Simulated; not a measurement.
input.yaml

```yaml
crystal:
  lattice:
    - [-1.995669681, 2.0007501299, 1.6116034552]
    - [2.0007501299, -1.995669681, 1.6116034552]
    - [1.9916955331, 1.9916955331, -1.6054450976]
  atoms:
    - { symbol: Pa, position: [0.0, 0.0, 0.0] }
hamiltonian:
  xc: r2scan
  pseudopotentials:
    kind: paw
    paw:
      Pa: "pseudopotentials/Pa.paw"
basis:
  ecutwfc: 500
  fft_grid_basis: typed
kpoints:
  mp_grid: { grid: [20, 20, 18], shift: [0, 0, 0] }
magnetization:
  spin_polarized: false
scf:
  occupations: { method: fermi_dirac, width: 0.1 }
```

Terminal output

```
band count auto-derived: 16 (N_el = 13.0; filled up to band 7; 11 by the electrons, moments and atoms)
Engine: dft, x86_64-unknown-linux-gnu
Pseudopotentials: kind: paw
Pseudopotential: Pa, paw, valence charge 13, recommended cutoff 500 eV (meta_gga) 
Functional definition: r2SCAN
  parameter k0 = 0.174
  parameter k1 = 0.065
  parameter a1 = 4.9479
  exchange = r2scan_x(k0 = k0, k1 = k1, a1 = a1)
  correlation = r2scan_c
Crystal: 1 atoms, lattice volume = 25.688 Å³
Basis set: ecut = 500 eV, 645 PW (Γ), exchange–correlation on 96×96×96 points (64 copies of the dense FFT grid, shifted against one another)
Bands: 16, of which v1, the nominal top of the filled ones, is band 7 counted from 1 (6 counted from 0)
Symmetry: 4 space group operations
Space group: C2/m (ITA 12), of the structure as read, at distance tolerance 3.0e-5 Å
k-points: 1902 of 7200
Non-local potential: Pa, projectors of the file, l = 0: 3, l = 1: 2, l = 2: 2, l = 3: 3
PAW form: soft (Blöchl's): semilocal exchange-correlation on the pseudo side does not see the compensation charge
PAW frozen core: Pa, regenerated for the run's functional (the file was generated under x = pbe(κ = 0.804, μ = 0.2195149727645171), c = pbe(β = 0.06672455060314922))
PAW one-centre angular grid: Pa, 2702 points (default); XC on 160 Gauss nodes
Initial density: superposition of atomic densities (chi_scale 0.1, normalization cell)
Initial wavefunctions: pseudopotential atomic-orbital guess
Functional: x = r2scan, c = r2scan; τ floored in thin density (d = 2e-4 eV/Å³)
SCF iter   1: F=—  HF=-13658.167098 eV  |F-HF|=—  |Δ(HF+E_count)|=         —  Δρ=6.02e-2  dr2=1.14e0  dr2_τ=1.31e-2  ethr=3.10e-3  ⟨swp⟩=5.9  Hψ=158531  notcnv=0  defer=1
SCF iter   2: F=—  HF=-13657.760712 eV  |F-HF|=—  |Δ(HF+E_count)|=   4.06e-1  Δρ=3.46e-2  dr2=3.79e-1  dr2_τ=9.10e-3  ethr=3.10e-3  ⟨swp⟩=2.9  Hψ=69073  notcnv=0  defer=1406
SCF iter   3: F=—  HF=-13657.579820 eV  |F-HF|=—  |Δ(HF+E_count)|=   1.81e-1  Δρ=2.35e-3  dr2=8.11e-4  dr2_τ=6.97e-5  ethr=2.91e-3  ⟨swp⟩=2.4  Hψ=57345  notcnv=0  defer=1406
SCF iter   4: F=—  HF=-13657.588814 eV  |F-HF|=—  |Δ(HF+E_count)|=         —  Δρ=6.99e-3  dr2=4.31e-3  dr2_τ=8.77e-4  ethr=6.24e-6  ⟨swp⟩=2.3  Hψ=67727  notcnv=0  defer=857
Mixer restart at iter 4: flushing history
iteration 4: the lowest order of the open f orbitals that was found in this iteration's bands is taken; no other order was found there
SCF iter   5: F=—  HF=-13657.593765 eV  |F-HF|=—  |Δ(HF+E_count)|=   4.95e-3  Δρ=1.84e-3  dr2=3.78e-4  dr2_τ=1.54e-5  ethr=6.24e-6  ⟨swp⟩=2.0  Hψ=59103  notcnv=0  defer=857
SCF iter   6: F=—  HF=-13657.593891 eV  |F-HF|=—  |Δ(HF+E_count)|=         —  Δρ=1.29e-3  dr2=4.57e-4  dr2_τ=7.39e-6  ethr=2.91e-6  ⟨swp⟩=2.0  Hψ=43032  notcnv=0  defer=849
Mixer restart at iter 6: flushing history
SCF iter   7: F=—  HF=-13657.591667 eV  |F-HF|=—  |Δ(HF+E_count)|=   2.22e-3  Δρ=5.83e-4  dr2=5.82e-5  dr2_τ=5.52e-6  ethr=2.91e-6  ⟨swp⟩=2.0  Hψ=45085  notcnv=0  defer=849
SCF iter   8: F=—  HF=-13657.591626 eV  |F-HF|=—  |Δ(HF+E_count)|=   4.10e-5  Δρ=6.60e-4  dr2=1.18e-4  dr2_τ=1.37e-6  ethr=4.48e-7  ⟨swp⟩=2.0  Hψ=42138  notcnv=0  defer=839
SCF iter   9: F=—  HF=-13657.591031 eV  |F-HF|=—  |Δ(HF+E_count)|=   5.95e-4  Δρ=3.23e-4  dr2=1.58e-5  dr2_τ=1.65e-6  ethr=4.48e-7  ⟨swp⟩=2.0  Hψ=45588  notcnv=0  defer=839
SCF iter  10: F=—  HF=-13657.590573 eV  |F-HF|=—  |Δ(HF+E_count)|=   4.58e-4  Δρ=3.51e-5  dr2=2.21e-7  dr2_τ=3.40e-9  ethr=1.22e-7  ⟨swp⟩=3.2  Hψ=57727  notcnv=0  defer=835
SCF iter  11: F=—  HF=-13657.590571 eV  |F-HF|=—  |Δ(HF+E_count)|=   2.42e-6  Δρ=7.89e-6  dr2=1.29e-8  dr2_τ=1.29e-10  ethr=1.70e-9  ⟨swp⟩=2.0  Hψ=45702  notcnv=0  defer=831
SCF iter  12: F=-13657.590571 eV  HF=-13657.590571 eV  |F-HF|=4.71e-9  |Δ(HF+E_count)|=   9.53e-8  Δρ=5.01e-6  dr2=7.03e-9  dr2_τ=7.32e-11  ethr=9.90e-11  ⟨swp⟩=3.7  Hψ=113722  notcnv=0
SCF 1 converged in 12 iterations: F = -13657.590571 eV  dr2 = 7.03e-9
the search or the solves at the SCF's close seem to have found levels that the self-consistency loop had missed (the run counts 1). By its estimate they hold under 1e-12 electrons; where the run keeps them, the occupations were computed again with them
SCF converged after 12 iterations
Free energy (F): -13657.590571 eV
Harris-Foulkes:  -13657.590571 eV  (|F-HF|=4.71e-9)
Internal energy: -13657.520659 eV  (E = F + TS)
E sigma→0 (E₀):  -13657.555615 eV
Entropy (-TS):   -0.069912 eV (-69.912 meV/atom)
Fermi energy:    19.576139 eV
--- Per-component energies (eV) ---
  E_band       = 47.307632
  E_kinetic    = 250.519234
  E_local      = -295.935631  (includes V_loc(G=0)·N_el)
  E_nonlocal   = 185.740294
  E_hartree    = 95.104801
  E_xc         = -221.064994
  E_vxc        = -196.575228  (∫ρ·V_xc dr)
  E_paw        = -12483.316138  (= ΣΔE_a)
  E_vpaw       = -97.186836  (= ΣTr[D̂ρ^β])
  E_aug_tail   = 0.000002  (compensation charges beyond the density's cutoff)
  E_vtau       = 10.534571  (kinetic-family band-sum trace: ∫τ·v_τ [+ j·A + Jᵃ·Aᵃ] dr)
  E_ewald      = -1188.765173
  E_core_change = 0.196945  (= ΣΔE_core)
  E_smearing   = -0.069912  (= −TS)
  E_closure    = 0.000000  (closes the sum)
  Σ components = -13657.590571   (vs F -13657.590571, Δ=0.00e0)
--- Band table (eV; the first three rows and the last of 1902) ---
  k-point 0: bands = ["-23.6218", "2.0295", "2.0488", "2.5877", "14.7218", "19.1545", "19.1636", "19.2851", "20.3710", "21.4882", "21.4939", "22.1592", "22.5643", "22.6191", "23.0729", "23.1046"]
  k-point 1: bands = ["-23.6101", "1.9017", "2.0370", "2.5633", "14.9015", "18.9829", "19.1579", "19.5032", "20.3826", "21.4780", "21.4852", "22.1826", "22.2606", "22.5975", "23.0652", "23.5378"]
  k-point 2: bands = ["-23.5762", "1.4998", "2.0588", "2.4939", "15.3696", "18.8379", "19.1419", "19.8047", "20.4172", "21.4689", "21.4805", "21.8682", "22.2572", "22.5959", "22.9521", "24.3174"]
  k-point 1901: bands = ["-22.8686", "-0.7102", "-0.6883", "1.0444", "15.3603", "16.1128", "20.3305", "20.7396", "20.7457", "21.2417", "21.7922", "21.7960", "22.0693", "29.5858", "29.6309", "30.4861"]
```

Time and hardware: the run behind this took 26 s on 4 threads (processor not recorded). The program was a development build.
